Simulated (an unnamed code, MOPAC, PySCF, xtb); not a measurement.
Pair of molecules: HF (SMILES F) (first 2 atoms) with HF (SMILES F); geometry from B3LYP-D3(BJ)/def2-TZVP.
(charge 0, multiplicity 1):
```tsv
atom	x (Å)	y (Å)	z (Å)
F	-0.0844	0.7166	-0.1492
H	-0.0478	0.5509	0.7670
F	0.3556	-0.0659	2.4152
H	1.0305	-0.7027	2.4125
```

Monomers are frozen at their geometry in the pair; levels with a basis set take the counterpoise correction. Rows marked so take none.

Frozen-core correlation. Rows in 3-21G carry no dispersion term and start afresh at each structure. The state that AM1 reach isn't checked.

Run with the unnamed code; MOPAC for AM1 (differences of heats of formation); PySCF for 3-21G rows, the dispersion terms; xtb for the GFN methods.

| level | interaction energy (kJ/mol) |
|---|---|
| AM1 | -8.8 |
| GFN2-xTB | -20.0 |
| HF/3-21G (no counterpoise) | -45.6 |
| HF/aug-cc-pVTZ | -15.8 |
| HF/aug-cc-pVQZ | -16.2 |
| BLYP-D4/def2-TZVPPD | (withheld) |
| MP2/aug-cc-pVDZ | -16.6 |
| SCS-MP2/aug-cc-pVQZ | (withheld) |
| CCSD(T)/aug-cc-pVDZ | -16.7 |

**Question.** Complete the blanks.

**Answer.** 
- BLYP-D4/def2-TZVPPD, interaction energy (kJ/mol): -18.3
- SCS-MP2/aug-cc-pVQZ, interaction energy (kJ/mol): -17.1
